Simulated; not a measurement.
Input file:

```yaml
crystal:
  periodic: [false, false, false]
  atoms:
    - {symbol: Si, position_ang: [-0.017071, -0.010312, 0.572391]}
    - {symbol: N, position_ang: [0.048125, -0.010312, -1.146743]}
    - {symbol: H, position_ang: [0.678549, -1.230997, 1.055611]}
    - {symbol: H, position_ang: [0.678547, 1.210373, 1.055611]}
    - {symbol: H, position_ang: [-1.384253, -0.010313, 1.175032]}
    - {symbol: H, position_ang: [-0.785685, -0.206926, -1.676621]}
    - {symbol: H, position_ang: [0.619744, 0.668506, -1.623321]}
basis:
  gaussian: {orbitals: cc-pVDZ}
magnetization: {spin_polarized: true, initial_magnetization: 0}
hamiltonian: {xc: hf}
output: {orbitals: {seedname: orbitals}}
```

```sh
$ dft run in.yaml --threads 1 --pin off --events-out ev --progress --plain --max-ram 2393MiB
```

Q: Roughly how long does this take on 1 thread of Arm Neoverse V1, shared host, and how much host memory?

A: 0.42 s wall and 0.21 GiB.

```
532 factors; integrals over basis functions are off by at most 1.2e-3 eV
mean field evaluation 1: about -9421.4793 eV, gradient 2.0e1 eV
mean field evaluation 2: about -9421.4809 eV, gradient 2.0e1 eV
mean field evaluation 4: about -9423.3482 eV, gradient 1.5e0 eV
mean field evaluation 8: about -9423.3667 eV, gradient 2.1e-5 eV
mean field -9423.36665359 eV, -346.3023371322 hartree, gradient 2.7e-5 eV, S^2 0.000000; 0 other end points of the search recorded, 0 dependent functions left out
reference -9423.36665359 eV, -346.3023371322 hartree; 13, 13 occupied and 44, 44 virtual orbitals, 532 factors
Total energy: -9423.36665359 eV, -346.3023371322 hartree
```
